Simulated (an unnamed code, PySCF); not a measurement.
Species: C$_{4}$H$_{3}$O$_{2}$, net charge 0, doublet state. It need not be the lowest isomer of its formula. SMILES: [O]c1ccco1
Geometry: optimised at B3LYP-D3(BJ)/def2-TZVP (unnamed code).
Markedly spin-contaminated UHF reference, which strains HF, MP2 and, less, CCSD(T): [O]c1ccco1.

Property: enthalpy of formation at 298 K (from the atomisation energy, B3LYP-D3(BJ)/def2-TZVP harmonic zero-point and thermal terms from PySCF, and the atoms' enthalpies of formation in the G2/97 table; no spin-orbit terms, and no core term in the frozen-core levels), in kcal/mol. Valence correlation only, unless marked. Open shells are spin-unrestricted. Spin-orbit coupling is left out. No relativistic terms. The coupled-cluster limit lacks core correlation, which all-electron functionals hold. Basis-set limits of correlation are two-point, X^-3; Hartree-Fock from the larger set.

```json
[
 {"level": "B3LYP-D3(BJ)/def2-TZVPD", "program": "unnamed code + dftd3", "enthalpy of formation at 298 K (kcal/mol)": "-36.7"},
 {"level": "PBE0/def2-TZVPD", "program": "unnamed code", "enthalpy of formation at 298 K (kcal/mol)": "-49.7"},
 {"level": "BHLYP-D3(BJ)/def2-TZVPD", "program": "unnamed code + dftd3", "enthalpy of formation at 298 K (kcal/mol)": "12.9"},
 {"level": "HSE06-D3(BJ)/def2-TZVPD", "program": "unnamed code + dftd3", "enthalpy of formation at 298 K (kcal/mol)": "-54.0"},
 {"level": "CAM-B3LYP-D4/def2-TZVPD", "program": "unnamed code + dftd4", "enthalpy of formation at 298 K (kcal/mol)": "-40.5"},
 {"level": "wB97X-V/def2-TZVPD", "program": "unnamed code", "enthalpy of formation at 298 K (kcal/mol)": "-37.4"},
 {"level": "RPA@PBE/cc-pVQZ", "program": "unnamed code", "enthalpy of formation at 298 K (kcal/mol)": "37.8"}
]
```

Predict the CCSD(T)/CBS(cc-pVTZ,cc-pVQZ) result (unnamed code).

-29.8 kcal/mol, so RPA@PBE/cc-pVQZ differs from it by 67.6 kcal/mol.
